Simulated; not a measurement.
Start from `FC=C(F)F` and change one atom or group to get `FC(F)=C(F)Cl`.

PBE0-D4/def2-TZVP geometries, multiplicity 1.

```
                                        property  `FC=C(F)F`
  size of the dipole moment (PBE/def2-TZVPP) / D        1.09
size of the dipole moment (B3LYP/def2-TZVPP) / D        1.23
           LUMO energy (ωB97M-V/def2-TZVPP) / eV        2.85
               LUMO energy (PBE/def2-TZVPP) / eV       -0.44
             HOMO–LUMO gap (PBE/def2-TZVPP) / eV        5.70
             LUMO energy (B3LYP/def2-TZVPP) / eV        0.27
```

(1) Give the same properties after the change, and the shifts. (Best estimate.)

Answers

(1) The calculation gave: 
| property | `FC(F)=C(F)Cl` | shift |
| --- | --- | --- |
| size of the dipole moment (PBE/def2-TZVPP) / D | 0.36 | -0.73 |
| size of the dipole moment (B3LYP/def2-TZVPP) / D | 0.46 | -0.77 |
| LUMO energy (ωB97M-V/def2-TZVPP) / eV | 2.58 | -0.27 |
| LUMO energy (PBE/def2-TZVPP) / eV | -0.69 | -0.25 |
| HOMO–LUMO gap (PBE/def2-TZVPP) / eV | 5.35 | -0.35 |
| LUMO energy (B3LYP/def2-TZVPP) / eV | 0.00 | -0.27 |

With PBE0 the HOMO rises by 0.13 eV and the LUMO falls by 0.30 eV, so the gap narrows by about 0.43 eV. PBE moves the HOMO by 0.09 eV and ωB97M-V by 0.21 eV. Dipoles are sizes alone; their direction can turn.

B3LYP here is the variant with VWN-RPA as its local correlation; programs differ in this.

Positive LUMOs are unbound, so they and the gaps depend on the basis.

Wall times of runs on species here (6 atoms): PBE0-D4/def2-TZVPP single point (2 runs), 1.4 to 2 s each on 2 to 4 threads; B97M-V/def2-TZVPP single point (2 runs), 3.8 to 6.5 s each on 2 to 4 threads; PBE0-D4/def2-TZVP relaxation (2 runs), 12 to 18 s each on 2 to 4 threads; PBE0-D4/def2-TZVP vibrational analysis, 42 s on 2 threads. The processor was Arm Neoverse V1 (where recorded). Some hosts were shared with other jobs. The program was a development build.
